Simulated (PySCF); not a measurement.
Gas-phase reaction: 6 CF + 3 C₂H₅F ⇌ 3 C₂HF₃ + 2 C₃H₆ (cyclic)

Computed with PySCF and rigid-rotor harmonic-oscillator thermochemistry at 1 bar. † marks an energy on the PBE0/def2-TZVP geometry and frequencies. CCSD(T) freezes the core. Open shells (unrestricted): CF (multiplicity 2, electronic degeneracy 4); the rest are closed-shell singlets. Spin-orbit splitting is ignored; it lowers the true energy and changes the entropy of CF. B3LYP is the form with VWN-RPA correlation. CCSD(T) isn't extrapolated to the basis-set limit; its ΔH°(298 K) is -1996.6 kJ in def2-SVP and -1976.0 kJ in def2-TZVPP. The harmonic model lacks anharmonicity and excited electronic states, which grow with temperature; levels with a mode under 35 cm⁻¹ are left out. Internal rotation in C₂H₅F is treated as a harmonic vibration of one conformer, which makes the entropy rough.

ΔH° and ΔS° at 298 K: B3LYP/def2-TZVP† -1967 kJ, -721 J/K; BLYP/def2-TZVP† -1926 kJ, -721 J/K; CCSD(T)/def2-TZVPP† -1976 kJ, -721 J/K.

### Question
With the heat capacities included, give log10 K (1 bar) at 800, 1000, 1800, 2000, 2500 K from B3LYP/def2-TZVP†, BLYP/def2-TZVP†, CCSD(T)/def2-TZVPP†.

### Answer
```tsv
T (K)	B3LYP/def2-TZVP†	BLYP/def2-TZVP†	CCSD(T)/def2-TZVPP†
800	90.6	88.0	91.2
1000	65.0	62.9	65.5
1800	19.8	18.6	20.0
2000	14.2	13.1	14.4
2500	4.2	3.3	4.4
```
